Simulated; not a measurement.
# Molecular dynamics of H$_{3}$N$_{2}$O, charge +1

input.yaml

```yaml
crystal:
  periodic: [false, false, false]
  atoms:
    - { symbol: O, position_ang: [-0.02081, 0.405814, -1.127365] }
    - { symbol: H, position_ang: [0.169085, 0.484368, -0.127771] }
    - { symbol: H, position_ang: [-4.031039, -4.062081, -2.480851] }
    - { symbol: H, position_ang: [0.773612, 0.268863, -1.528648] }
    - { symbol: "N", position_ang: [0.144187, -0.12465, 2.692081] }
    - { symbol: "N", position_ang: [0.251784, 0.072388, 1.604974] }
total_charge: 1
basis:
  gaussian: { orbitals: def2-SVP }
hamiltonian:
  xc: pbe
  dispersion: d4
md:
  timestep: 0.5
  n_steps: 150
  ensemble: nve
  temperature: 300.0
  initial_velocities: maxwell_boltzmann
  seed: 720144
  masses: [{ species: H, mass: 10.0 }]
scf:
  lower_state_search: "off"
```

Run as:

```bash
$ dft run input.yaml --threads 1 --pin off --max-ram 2048MiB --backend cpu --events-out ev --progress --plain --runs-dir out
```

It goes on from the last frame of an earlier run, with new velocities.

Output, in part (one step line in 6, the closing report, with atoms numbered from 0):

```
md step     0: t =     0.00 fs  T =   300.0 K  F+E_penalty+E_count = -5052.74101198 eV  E_kin = 0.155112 eV  conserved = -5052.58589998 eV  (42 SCF iters)
md step     6: t =     3.00 fs  T =   459.5 K  F+E_penalty+E_count = -5052.82379817 eV  E_kin = 0.237585 eV  conserved = -5052.58621314 eV  (24 SCF iters)
md step    12: t =     6.00 fs  T =   687.7 K  F+E_penalty+E_count = -5052.94252730 eV  E_kin = 0.355592 eV  conserved = -5052.58693495 eV  (24 SCF iters)
md step    18: t =     9.00 fs  T =   374.4 K  F+E_penalty+E_count = -5052.77955472 eV  E_kin = 0.193580 eV  conserved = -5052.58597472 eV  (24 SCF iters)
md step    24: t =    12.00 fs  T =   210.1 K  F+E_penalty+E_count = -5052.69449733 eV  E_kin = 0.108628 eV  conserved = -5052.58586946 eV  (24 SCF iters)
md step    30: t =    15.00 fs  T =   360.6 K  F+E_penalty+E_count = -5052.77267627 eV  E_kin = 0.186462 eV  conserved = -5052.58621438 eV  (24 SCF iters)
md step    36: t =    18.00 fs  T =   569.6 K  F+E_penalty+E_count = -5052.88087558 eV  E_kin = 0.294512 eV  conserved = -5052.58636370 eV  (24 SCF iters)
md step    42: t =    21.00 fs  T =   564.1 K  F+E_penalty+E_count = -5052.87855370 eV  E_kin = 0.291679 eV  conserved = -5052.58687494 eV  (24 SCF iters)
md step    48: t =    24.00 fs  T =   195.5 K  F+E_penalty+E_count = -5052.68646161 eV  E_kin = 0.101067 eV  conserved = -5052.58539441 eV  (24 SCF iters)
md step    54: t =    27.00 fs  T =   510.3 K  F+E_penalty+E_count = -5052.85059361 eV  E_kin = 0.263847 eV  conserved = -5052.58674670 eV  (24 SCF iters)
md step    60: t =    30.00 fs  T =   578.3 K  F+E_penalty+E_count = -5052.88548947 eV  E_kin = 0.299005 eV  conserved = -5052.58648479 eV  (24 SCF iters)
md step    66: t =    33.00 fs  T =   379.5 K  F+E_penalty+E_count = -5052.78239992 eV  E_kin = 0.196235 eV  conserved = -5052.58616520 eV  (25 SCF iters)
md step    72: t =    36.00 fs  T =   258.9 K  F+E_penalty+E_count = -5052.71988362 eV  E_kin = 0.133848 eV  conserved = -5052.58603550 eV  (25 SCF iters)
md step    78: t =    39.00 fs  T =   324.6 K  F+E_penalty+E_count = -5052.75381142 eV  E_kin = 0.167827 eV  conserved = -5052.58598462 eV  (25 SCF iters)
md step    84: t =    42.00 fs  T =   534.2 K  F+E_penalty+E_count = -5052.86295409 eV  E_kin = 0.276199 eV  conserved = -5052.58675468 eV  (24 SCF iters)
md step    90: t =    45.00 fs  T =   357.9 K  F+E_penalty+E_count = -5052.77120128 eV  E_kin = 0.185072 eV  conserved = -5052.58612930 eV  (24 SCF iters)
md step    96: t =    48.00 fs  T =   279.4 K  F+E_penalty+E_count = -5052.73052520 eV  E_kin = 0.144465 eV  conserved = -5052.58605975 eV  (24 SCF iters)
md step   102: t =    51.00 fs  T =   443.3 K  F+E_penalty+E_count = -5052.81567916 eV  E_kin = 0.229227 eV  conserved = -5052.58645217 eV  (25 SCF iters)
md step   108: t =    54.00 fs  T =   483.0 K  F+E_penalty+E_count = -5052.83625024 eV  E_kin = 0.249721 eV  conserved = -5052.58652956 eV  (25 SCF iters)
md step   114: t =    57.00 fs  T =   283.4 K  F+E_penalty+E_count = -5052.73256771 eV  E_kin = 0.146516 eV  conserved = -5052.58605155 eV  (25 SCF iters)
md step   120: t =    60.00 fs  T =   286.6 K  F+E_penalty+E_count = -5052.73427818 eV  E_kin = 0.148206 eV  conserved = -5052.58607192 eV  (25 SCF iters)
md step   126: t =    63.00 fs  T =   435.0 K  F+E_penalty+E_count = -5052.81143160 eV  E_kin = 0.224919 eV  conserved = -5052.58651239 eV  (25 SCF iters)
md step   132: t =    66.00 fs  T =   354.6 K  F+E_penalty+E_count = -5052.76948476 eV  E_kin = 0.183338 eV  conserved = -5052.58614697 eV  (25 SCF iters)
md step   138: t =    69.00 fs  T =   284.7 K  F+E_penalty+E_count = -5052.73354227 eV  E_kin = 0.147195 eV  conserved = -5052.58634721 eV  (24 SCF iters)
md step   144: t =    72.00 fs  T =   238.5 K  F+E_penalty+E_count = -5052.70904364 eV  E_kin = 0.123289 eV  conserved = -5052.58575491 eV  (24 SCF iters)
md step   150: t =    75.00 fs  T =   537.6 K  F+E_penalty+E_count = -5052.86488685 eV  E_kin = 0.277951 eV  conserved = -5052.58693539 eV  (24 SCF iters)
Total energy: -5052.86491825 eV, -185.6893607910 hartree
Atom 0 at     0.105518     0.682737    -1.186450 Å, force    -1.252631     0.571715     0.902022 eV/Å
Atom 1 at     0.400555     0.378961    -0.286565 Å, force     0.225648    -0.105299    -0.072149 eV/Å
Atom 2 at    -4.107714    -4.207584    -2.328393 Å, force    -0.052287    -0.044492    -0.018064 eV/Å
Atom 3 at     0.726564     0.400603    -1.862093 Å, force     1.064695    -0.490733    -0.654496 eV/Å
Atom 4 at    -0.056107    -0.108551     2.833216 Å, force    -0.427576     0.050067     1.724962 eV/Å
Atom 5 at     0.230861    -0.174937     1.773907 Å, force     0.442150     0.018742    -1.882275 eV/Å
Dipole moment:    -1.582842    -2.034092    -2.136782 e Å
```

The run went to its last step. The conserved energy stayed within 0.19 meV per atom of its start (net change -0.17 meV per atom), so the integration is sound. A run of 0.075 ps of so small a system gives no equilibrium averages. Limits of this set-up: the dipole of an ion depends on the origin.

The same pairs are bonded in the first frame and the last. Pairs count as bonded within 1.25 times the sum of covalent radii (0.12 Å more for H–H).

Last frame:

```xyz
6
Properties=species:S:1:pos:R:3
O 0.105 0.683 -1.186
H 0.401 0.379 -0.287
H -4.108 -4.208 -2.328
H 0.727 0.401 -1.862
N -0.056 -0.109 2.833
N 0.231 -0.175 1.774
```

The run took 72 s on 1 thread of Arm Neoverse V2, on a shared host, peak memory 0.09 GiB.
